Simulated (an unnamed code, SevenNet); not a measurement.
**2H WS₂: volume per atom by level of theory**

No measured value is used here.

| level (code) | value (Å³/atom) |
|---|---|
| SevenNet-l3i5 | 21.27 |
| LDA (unnamed code) | 17.16 |
| PBE (unnamed code) | 21.93 |
| PBEsol+SOC (unnamed code) | 18.12 |
| RPBE (unnamed code) | 24.50 |
| PBE-D4 (unnamed code) | 17.53 |
| PBEsol-D3(BJ) (unnamed code) | 16.48 |
| r²SCAN+SOC (unnamed code) | 19.09 |
| r²SCAN-D4 (unnamed code) | 18.23 |
| HSE06-D3(BJ) (unnamed code) | 16.76 |
| PBE0-D4 (unnamed code) | 17.18 |

The crystal itself was run without spin with LDA, PBE, RPBE, PBE-D4, PBEsol-D3(BJ), r²SCAN-D4; a magnetic state was not tried in these runs. Density-functional levels without +SOC have no spin–orbit coupling. SevenNet-l3i5: the potential is trained on PBE data without a dispersion term, and like PBE it sets the layers far apart. LDA: LDA has no dispersion term either, though it tends to give short spacings of layers, chains or molecules. PBE, RPBE, r²SCAN+SOC: for a layered or molecular solid the relaxed cell lies over 5 % above the published volume, where the minimum can be shallow. PBE, PBEsol+SOC, RPBE, r²SCAN+SOC: the cell comes from a level without a dispersion term, which matters for the spacing of layers, chains or molecules. Cutoffs and k meshes differ between the levels. The unnamed code's density-functional and Hartree–Fock values are scalar-relativistic unless marked +SOC, with PAW data made under PBE.

Machine-learned potentials (SevenNet-l3i5) are trained on DFT data: a solid inside that data is no test of them.

The unnamed code is a quantum-chemistry and plane-wave program.
